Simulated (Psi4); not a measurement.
**One shape, several levels: doublet [CH6N]2+**

Wanted: a comparison of 4 runs (UHF/STO-3G, UB3LYP/6-31G*, UHSE06/def2-TZVP) of doublet [CH6N]2+. 

Program for the calculation: Psi4 1.11.

2 further runs of the same task are left out: 2 set aside as unsound or not needed.

## (1) The system as given

[CH6N]2+ has 8 atoms, charge +2, and is taken as a doublet. SMILES of the parent species: `C[NH3+]`. The shape is that of a PBE0-D4/def2-TZVP optimisation. That shape belongs to the parent species and isn't relaxed for this state.

Bond lengths: C1–N2 1.497 Å, C1–H3 1.087 Å, C1–H4 1.088 Å, C1–H5 1.087 Å, N2–H6 1.023 Å, N2–H7 1.023 Å, N2–H8 1.023 Å. Some angles: C1–N2–H6 111.4°, C1–N2–H7 111.4°, C1–N2–H8 111.4°, N2–C1–H3 108.5°, N2–C1–H4 108.5°, N2–C1–H5 108.5°, H6–N2–H7 107.4°, H6–N2–H8 107.4°, H7–N2–H8 107.4°, H3–C1–H4 110.4°.

## (2) The energy at UHF/STO-3G (run 1)

Contents of input.dat:

```
memory 1600 MB

molecule molecule1 {
  2 2
  C
  N 1 R2
  H 1 R3 2 A3
  H 1 R4 3 A4 2 D4
  H 1 R5 3 A5 4 D5
  H 2 R6 1 A6 5 D6
  H 2 R7 6 A7 1 D7
  H 2 R8 6 A8 7 D8

  R2 = 1.497058
  R3 = 1.087487
  A3 = 108.48527
  R4 = 1.087551
  A4 = 110.43011
  D4 = -118.76609
  R5 = 1.08741
  A5 = 110.44299
  D5 = -122.45429
  R6 = 1.022571
  A6 = 111.43576
  D6 = 59.97716
  R7 = 1.022637
  A7 = 107.43492
  D7 = 122.32759
  R8 = 1.022562
  A8 = 107.44058
  D8 = 115.33634
  units angstrom
  symmetry c1
  no_reorient
  no_com
}

set globals {
  basis STO-3G
  reference uhf
  puream true
  e_convergence 1e-09
  d_convergence 1e-08
  scf_type pk
  maxiter 100
}

result, w = energy('scf', return_wfn=True)
oeprop(w, 'MAYER_INDICES', 'MULLIKEN_CHARGES', 'QUADRUPOLE', title='SCF')
```

Launch:

```bash
$ psi4 input.dat output.dat -n 1
```

output.dat:

```text
[...]
  Running in c1 symmetry.
[...]
  Nuclear repulsion =   47.967515028754981
[...]
  Multiplicity = 2
[...]
  Nalpha       = 9
  Nbeta        = 8
[...]
    Number of basis functions: 16
[...]
   @UHF iter   1:   -93.61365738067252   -8.17123e-01   2.38767e-02 ADIIS/DIIS
[...]
   @UHF iter  40:   -93.71788495425054   -1.13687e-13   1.60160e-09 DIIS
[...]
   @S^2 Observed:                7.585792018E-01
[...]
  @UHF Final Energy:   -93.71788495425054
   => Energetics <=
    Nuclear Repulsion Energy =             47.9675150287549812
    One-Electron Energy =                -209.8305963390875206
    Two-Electron Energy =                  68.1451963560820104
    Total Energy =                        -93.7178849542505361
  UHF NO Occupations:
  HONO-2 :    7  A 1.9995265
  HONO-1 :    8  A 1.9964635
[...]
 Multipole Moments:
 ------------------------------------------------------------------------------------
     Multipole            Electronic (a.u.)      Nuclear  (a.u.)        Total (a.u.)
 ------------------------------------------------------------------------------------
 L = 1.  Multiply by 2.5417464519 to convert [e a0] to [Debye]
 Dipole X            :          0.1938279            0.0001089            0.1939369
 Dipole Y            :          0.1394997            0.0000897            0.1395894
 Dipole Z            :         -0.0796077           -0.1992351           -0.2788427
 Magnitude           :                                                    0.3672193
 L = 2.  Multiply by 1.3450342976 to convert [e a0^2] to [Debye ang]
 Quadrupole XX       :        -16.2559172           10.5517418           -5.7041754
 Quadrupole XY       :         -0.5700878            0.0000848           -0.5700030
[...]
```

Wall time 1.3 s (1 thread of Intel Xeon 6975P-C (Granite Rapids), shared host); peak memory 0.18 GiB.

## (3) The energy at UB3LYP/6-31G(d) (spherical functions) (run 2)

Contents of input.dat:

```
memory 1600 MB

molecule {
  2 2
  C     -0.42537735     0.55368975    -1.25364431
  N      0.41328310    -0.53781606     1.21792849
  H     -0.07747877    -0.83299128    -2.72989836
  H     -2.43169958     0.98152375    -1.12967828
  H      0.65308935     2.26634854    -1.60910180
  H      0.12377706     0.70165531     2.67188377
  H      2.29582827    -0.97377587     1.19487383
  H     -0.55142208    -2.15863415     1.63782563
  units bohr
  symmetry c1
}

set {
  basis                6-31G*
  reference            uks
  puream               true
  e_convergence        1e-09
  d_convergence        1e-08
  scf_type             pk
  dft_radial_points    99
  dft_spherical_points 590
  maxiter              100
}

energy_value, wavefunction = energy('b3lyp', return_wfn=True)
oeprop(wavefunction, 'WIBERG_LOWDIN_INDICES', 'QUADRUPOLE', 'MULLIKEN_CHARGES')
print_variables()
```

Launch:

```bash
$ psi4 -i input.dat -o output.dat -n 1
```

output.dat:

```text
[...]
  Running in c1 symmetry.
[...]
  Nuclear repulsion =   47.967518301689267
[...]
  Multiplicity = 2
[...]
  Nalpha       = 9
  Nbeta        = 8
[...]
    Number of basis functions: 40
[...]
   @UKS iter   1:   -95.41448326221563    7.10966e-01   7.76446e-03 ADIIS/DIIS
[...]
   @UKS iter  22:   -95.45824499484173   -8.10019e-13   1.28338e-09 DIIS
[...]
   @S^2 Observed:                7.533410863E-01
[...]
  @UKS Final Energy:   -95.45824499484173
   => Energetics <=
    Nuclear Repulsion Energy =             47.9675183016892674
    One-Electron Energy =                -212.1240329971527387
    Two-Electron Energy =                  79.9785764642414563
    DFT Exchange-Correlation Energy =     -11.2803067636197252
    Empirical Dispersion Energy =           0.0000000000000000
    VV10 Nonlocal Energy =                  0.0000000000000000
    Total Energy =                        -95.4582449948417349
[...]
 Multipole Moments:
 ------------------------------------------------------------------------------------
     Multipole            Electronic (a.u.)      Nuclear  (a.u.)        Total (a.u.)
 ------------------------------------------------------------------------------------
 L = 1.  Multiply by 2.5417464519 to convert [e a0] to [Debye]
 Dipole X            :         -0.1033755           -0.0591378           -0.1625133
 Dipole Y            :         -0.1602674            0.0767526           -0.0835148
 Dipole Z            :          0.0293110           -0.1740875           -0.1447765
 Magnitude           :                                                    0.2331213
 L = 2.  Multiply by 1.3450342976 to convert [e a0^2] to [Debye ang]
 Quadrupole XX       :        -18.2466148           14.2108345           -4.0357803
 Quadrupole XY       :          3.6129629           -4.7613389           -1.1483760
[...]
```

It took 17 s on 1 thread of Intel Xeon 6975P-C (Granite Rapids), shared host; peak memory 0.76 GiB.

Run 3 isn't shown in full; the table further down has it.

## (4) A single-point energy at UHSE06/def2-TZVP (run 4)

Contents of calc.py:

```python
import psi4

psi4.set_memory(1600000000)
psi4.set_num_threads(1)
psi4.core.set_output_file('output.dat', False)

geom = psi4.geometry("""
2 2
C     -0.225100     0.293000    -0.663400
N      0.218700    -0.284600     0.644500
H     -0.041000    -0.440800    -1.444600
H     -1.286800     0.519400    -0.597800
H      0.345600     1.199300    -0.851500
H      0.065500     0.371300     1.413900
H      1.214900    -0.515300     0.632300
H     -0.291800    -1.142300     0.866700
symmetry c1
""")

psi4.set_options({
    'basis': 'def2-TZVP',
    'reference': 'uks',
    'puream': True,
    'e_convergence': 1e-09,
    'd_convergence': 1e-08,
    'scf_type': 'pk',
    'dft_radial_points': 99,
    'dft_spherical_points': 590,
    'maxiter': 100,
})

energy_value, wavefunction = psi4.energy("HSE06", return_wfn=True)
psi4.oeprop(wavefunction, "QUADRUPOLE", "WIBERG_LOWDIN_INDICES", "LOWDIN_CHARGES")
print(f'total energy {energy_value:.8f} hartree = {energy_value * 27.211386:.5f} eV')
```

Launch:

```bash
$ python calc.py
```

output.dat:

```text
[...]
  Running in c1 symmetry.
[...]
  Nuclear repulsion =   47.967518291850354
[...]
  Multiplicity = 2
[...]
  Nalpha       = 9
  Nbeta        = 8
[...]
    Number of basis functions: 98
[...]
   @UKS iter   1:   -95.31807052635413    6.89567e-01   4.43396e-03 DIIS/ADIIS
[...]
   @UKS iter  22:   -95.39264680834022   -2.65175e-11   8.62222e-09 DIIS
[...]
   @S^2 Observed:                7.545821381E-01
[...]
  @UKS Final Energy:   -95.39264680834022
   => Energetics <=
    Nuclear Repulsion Energy =             47.9675182918503538
    One-Electron Energy =                -212.2710506817518876
    Two-Electron Energy =                  79.6855338727815479
    DFT Exchange-Correlation Energy =     -10.7746482912202346
    Empirical Dispersion Energy =           0.0000000000000000
    VV10 Nonlocal Energy =                  0.0000000000000000
    Total Energy =                        -95.3926468083402170
[...]
 Multipole Moments:
 ------------------------------------------------------------------------------------
     Multipole            Electronic (a.u.)      Nuclear  (a.u.)        Total (a.u.)
 ------------------------------------------------------------------------------------
 L = 1.  Multiply by 2.5417464519 to convert [e a0] to [Debye]
 Dipole X            :         -0.1066214           -0.0591378           -0.1657592
 Dipole Y            :         -0.1587486            0.0767526           -0.0819960
 Dipole Z            :          0.0227322           -0.1740875           -0.1513553
 Magnitude           :                                                    0.2389725
 L = 2.  Multiply by 1.3450342976 to convert [e a0^2] to [Debye ang]
 Quadrupole XX       :        -18.0982277           14.2108345           -3.8873932
 Quadrupole XY       :          3.6131215           -4.7613389           -1.1482174
[...]
```

Standard output:

```text
total energy -95.39264681 hartree = -2595.76613 eV
```

Run time: 62 s. Hardware: 1 thread of Intel Xeon 6975P-C (Granite Rapids), shared host; peak memory 0.91 GiB.

## (5) The series

```csv
run,level,integration grid,Cartesian functions,energy (Eh),HOMO energy (eV),LUMO energy (eV),⟨S²⟩,wall time
1,UHF/STO-3G,–,no,-93.717885,-30.48,-19.17,0.759,1.3 s
2,UB3LYP/6-31G* (spherical functions),99 radial × 590 angular,no,-95.458245,-25.96,-23.88,0.753,17 s
3,UB3LYP/6-31G* (Cartesian functions),99 radial × 590 angular,yes,-95.460119,-25.96,-23.88,0.753,17 s
4,UHSE06/def2-TZVP,99 radial × 590 angular,no,-95.392647,-25.72,-23.78,0.755,62 s
```

## (6) Summary of results

| quantity | value |
| --- | --- |
| run 4: total energy | -95.39265 Eh |
| run 4: HOMO energy (highest over α and β) | -25.72 eV |
| run 4: LUMO energy (lowest over α and β) | -23.78 eV |
| run 4: ⟨S²⟩ | 0.755 |

What this shows: Totals of different functionals can't be ranked against each other. In run 1 the basis is minimal, so the values are rough. All runs together took 97 s, the longest 62 s.
